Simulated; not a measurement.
Breaking the C1–H3 bond in CH2O (SMILES C=O) (multiplicity 1 held, fragments rigid). Energies count from the point at 1.108 Å.
Geometry at that point (charge 0, multiplicity 1):
| atom | x (Å) | y (Å) | z (Å) |
|---|---|---|---|
| C | -0.5167 | 0.0983 | 0.0005 |
| O | 0.6610 | -0.1258 | -0.0006 |
| H | -1.2695 | -0.7141 | 0.0007 |
| H | -0.9186 | 1.1303 | 0.0013 |

Signs of static correlation in cc-pVTZ, with CASSCF(2,2), from runs.

| R (Å) | T1 of restricted CCSD | ⟨S²⟩ of UHF | largest double amplitude of restricted CCSD | weight of the CASSCF reference in MRCISD | CASSCF natural occupations |
|---|---|---|---|---|---|
| 0.886 | 0.015 | 0.000 | 0.110 | 0.913 | 1.99 0.01 |
| 0.997 | 0.015 | 0.000 | 0.109 | 0.913 | 1.99 0.01 |
| 1.108 | 0.015 | 0.000 | 0.108 | 0.912 | 1.98 0.02 |
| 1.218 | 0.016 | 0.000 | 0.107 | 0.912 | 1.97 0.03 |
| 1.329 | 0.016 | 0.000 | 0.105 | 0.911 | 1.96 0.04 |
| 1.495 | 0.017 | 0.000 | 0.104 | 0.910 | 1.94 0.06 |
| 1.661 | 0.019 | 0.109 | 0.102 | 0.909 | 1.91 0.09 |
| 1.938 | 0.022 | 0.635 | [?] | 0.908 | 1.81 0.19 |
| 2.215 | 0.027 | 0.849 | 0.284 | 0.908 | 1.68 0.32 |
| 2.547 | [?] | 0.952 | 0.399 | 0.908 | 1.50 0.50 |
| 2.990 | 0.052 | 0.999 | 0.546 | 0.908 | 1.29 0.71 |
| 3.544 | 0.067 | 1.013 | 0.689 | 0.908 | 1.13 0.87 |

Q: What belongs in the gaps?

A: 
- 1.938, largest double amplitude of restricted CCSD: 0.188
- 2.547, T1 of restricted CCSD: 0.037

Doubts at one or more of the structures used: a restricted determinant that unrestricted orbitals would lower (R-CCSD(T)/cc-pVTZ); other coupled-cluster roots lie near (R-CCSD(T)/cc-pVTZ); T1 above 0.05 (R-CCSD(T)/cc-pVTZ, U-CCSD(T)/cc-pVTZ); a spin-contaminated determinant (U-CCSD(T)/cc-pVTZ); the program's own flag: large difference (U-CCSD(T)/cc-pVTZ).
